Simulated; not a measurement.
Input file:

```yaml
crystal:
  periodic: [false, false, false]
  atoms:
    - {symbol: Ge, position_ang: [0.000000, -0.068699, 0.285021]}
    - {symbol: N, position_ang: [0.000000, 0.181049, -1.409460]}
    - {symbol: H, position_ang: [0.000000, 1.367481, 0.945936]}
    - {symbol: H, position_ang: [0.000000, 1.067612, -1.900431]}
basis:
  gaussian: {orbitals: cc-pVDZ}
magnetization: {spin_polarized: true, initial_magnetization: 1}
hamiltonian: {pseudopotentials: {relativity: scalar}}
correlation: {method: mp2, electrons: outside_noble_gas}
scf: {lower_state_search: off}
```

```sh
$ dft run in.yaml --threads 1 --pin off --events-out ev --progress --plain --max-ram 2393MiB
```

The program prints:

```
these checks for a lower state are left out or cut short: stability, starts, cluster_reference, orbital_swaps, neighbouring_geometries, increment
551 factors; integrals over basis functions are off by at most 1.2e-3 eV
mean field evaluation 1: about -58444.6394 eV, gradient 2.9e1 eV
mean field evaluation 2: about -58444.6420 eV, gradient 2.9e1 eV
mean field evaluation 4: about -58449.2115 eV, gradient 2.8e0 eV
mean field evaluation 8: about -58449.3733 eV, gradient 5.2e-1 eV
mean field evaluation 16: about -58449.8577 eV, gradient 2.0e-5 eV
mean field -58449.85773810 eV, -2147.9926531385 hartree, gradient 2.0e-6 eV, S^2 1.364837; 0 other end points of the search recorded, 0 dependent functions left out
15 core orbitals not correlated: weight in the atoms' cores, before any rotation towards them, 0.995 or more for the frozen orbitals, at most 0.004 for the correlated occupied ones
reference -58449.85773810 eV, -2147.9926531385 hartree; 6, 5 occupied and 30, 31 virtual orbitals, 551 factors
second order -5.79176764 eV of doubles, -0.00000000 eV of singles
Total energy: -58455.64950574 eV, -2148.2054966736 hartree
Relativity: scalar
Checks for a lower state left out: stability, starts, cluster_reference, orbital_swaps, neighbouring_geometries, increment
```

Ran on 1 thread of Intel Xeon Platinum 8488C, shared host: 0.63 s wall, 0.21 GiB peak host memory.
